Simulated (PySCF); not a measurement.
# doublet CH2ClF− at 5 levels

Wanted: a comparison of 5 runs (U-wB97M-V/aug-cc-pVDZ, U-wB97X/aug-cc-pVDZ, UB2PLYP/aug-cc-pVDZ, UBHLYP/aug-cc-pVDZ, UBLYP/aug-cc-pVDZ) of doublet CH2ClF−. The job is set up through a Python script.

The results are computed with PySCF 2.14.0.

2 further runs of the same task are left out: 2 set aside as unsound or not needed.

### Step 1. The system as given

CH2ClF−: 5 atoms, total charge -1, spin state doublet. As SMILES of the parent species, `FCCl`. The shape is that of a PBE0-D4/def2-TZVP optimisation. That shape belongs to the parent species and isn't relaxed for this state.

Bond lengths: F1–C2 1.355 Å, C2–Cl3 1.766 Å, C2–H4 1.089 Å, C2–H5 1.089 Å. Angles: F1–C2–Cl3 110.5°, F1–C2–H4 109.3°, F1–C2–H5 109.3°, Cl3–C2–H4 107.8°, Cl3–C2–H5 107.8°, H4–C2–H5 112.3°.

### Step 2. The energy at U-wB97M-V/aug-cc-pVDZ (run 1)

The input, input.xyz:

```xyz
5
CH2ClF
F     -0.970450     0.560520     0.766500
C      0.083560     0.089320     0.058070
Cl    -0.422970    -1.232890    -0.998060
H      0.832130    -0.302600     0.745580
H      0.477720     0.885670    -0.572080
```

The input, calc.py:

```python
from pyscf import gto, dft

mol = gto.Mole()
mol.atom = 'input.xyz'
mol.max_memory = 1860
mol.charge = -1
mol.basis = 'aug-cc-pvdz'
mol.spin = 1
mol.verbose = 4
mol.build()

ks = dft.UKS(mol, xc='wb97m-v')
ks.nlcgrids.level = 1
ks.grids.level = 5
ks.conv_tol = 1e-10
ks.kernel()
if not ks.converged:
    ks = ks.newton().run(ks.mo_coeff, ks.mo_occ)

e_final = ks.e_tot
print('Final energy', e_final)
```

Started as:

```console
$ OMP_NUM_THREADS=1 python calc.py
```

The log of the run:

```text
PySCF version 2.14.0

[... 64 lines left out ...]
WARN: HOMO 0.0112453512241437 >= LUMO 0.0112453512241446
[... 66 lines left out ...]
converged SCF energy = -599.264781960673  <S^2> = 0.75059532  2S+1 = 2.0005952
Final energy -599.2647819606727
```

Run time: 2 min. Hardware: 1 thread of Arm Neoverse V1, shared host; peak memory 0.52 GiB.

### Step 3. The energy at U-wB97X/aug-cc-pVDZ (run 2)

The input, run.py:

```python
from pyscf import gto, dft

mol = gto.Mole()
mol.atom = '''
F   -0.970450   0.560520   0.766500
C    0.083560   0.089320   0.058070
Cl  -0.422970  -1.232890  -0.998060
H    0.832130  -0.302600   0.745580
H    0.477720   0.885670  -0.572080
'''
mol.charge = -1
mol.basis = 'aug-cc-pvdz'
mol.spin = 1
mol.verbose = 3
mol.max_memory = 1860
mol.build()

myscf = dft.UKS(mol, xc='wb97x')
myscf.grids.level = 5
myscf.conv_tol = 1e-10
myscf.kernel()
if not myscf.converged:
    myscf = myscf.newton().run(myscf.mo_coeff, myscf.mo_occ)

e_tot = myscf.e_tot
print('E = %.10f Eh' % e_tot)
```

Started as:

```console
$ OMP_NUM_THREADS=1 python run.py
```

The log of the run:

```text
WARN: HOMO 0.0286084391548806 >= LUMO 0.0286084391548833

converged SCF energy = -599.301337507854  <S^2> = 0.75042089  2S+1 = 2.0004208
E = -599.3013375079 Eh
```

Run time: 47 s. Hardware: 1 thread of Arm Neoverse V1, shared host; peak memory 0.46 GiB.

Runs 3 to 4 aren't shown in full; the table further down has their settings and results.

### Step 4. The energy at UBLYP/aug-cc-pVDZ (run 5)

The input, calc.py:

```python
from pyscf import gto, dft

mol = gto.Mole()
mol.atom = '''
F     -1.833885     1.059229     1.448475
C      0.157906     0.168790     0.109736
Cl    -0.799297    -2.329824    -1.886060
H      1.572498    -0.571831     1.408942
H      0.902760     1.673674    -1.081075
'''
mol.max_memory = 1860
mol.basis = 'aug-cc-pvdz'
mol.verbose = 3
mol.spin = 1
mol.unit = 'bohr'
mol.charge = -1
mol.build()

mf = dft.UKS(mol, xc='blyp')
mf.conv_tol = 1e-10
mf.grids.level = 5
mf.kernel()
if not mf.converged:
    mf = mf.newton().run(mf.mo_coeff, mf.mo_occ)

energy = mf.e_tot
print('E(%s) = %.9f' % ('BLYP', energy))
```

Started as:

```console
$ OMP_NUM_THREADS=1 python calc.py
```

The log of the run:

```text
converged SCF energy = -599.310636797879  <S^2> = 0.75005177  2S+1 = 2.0000518
E(BLYP) = -599.310636798
```

Wall time 26 s (1 thread of Arm Neoverse V1, shared host); peak memory 0.46 GiB.

### Step 5. Overview of the runs

```csv
run,level,nlc grid,frozen core orbitals,energy (Eh),HOMO energy (eV),LUMO energy (eV),⟨S²⟩,wall time
1,U-wB97M-V/aug-cc-pVDZ,1,–,-599.264782,1.13,3.82,0.751,2 min
2,U-wB97X/aug-cc-pVDZ,–,–,-599.301338,0.73,3.81,0.750,47 s
3,UB2PLYP/aug-cc-pVDZ,–,7,-599.087545,1.39,3.24,0.750,28 s
4,UBHLYP/aug-cc-pVDZ,–,–,-599.277961,1.40,3.20,0.750,29 s
5,UBLYP/aug-cc-pVDZ,–,–,-599.310637,2.03,2.52,0.750,26 s
```

### Step 6. Outcome

```
                                 quantity          value
                      run 5: total energy  -599.31064 Eh
run 5: HOMO energy (highest over α and β)        2.03 eV
 run 5: LUMO energy (lowest over α and β)        2.52 eV
                              run 5: ⟨S²⟩          0.750
```

What this shows: Totals of different functionals can't be ranked against each other. In runs 1, 2, 3, 4, 5 the HOMO lies above zero, so the outermost electron may be held by the basis alone. All runs together took 4.1 min, the longest 2 min.
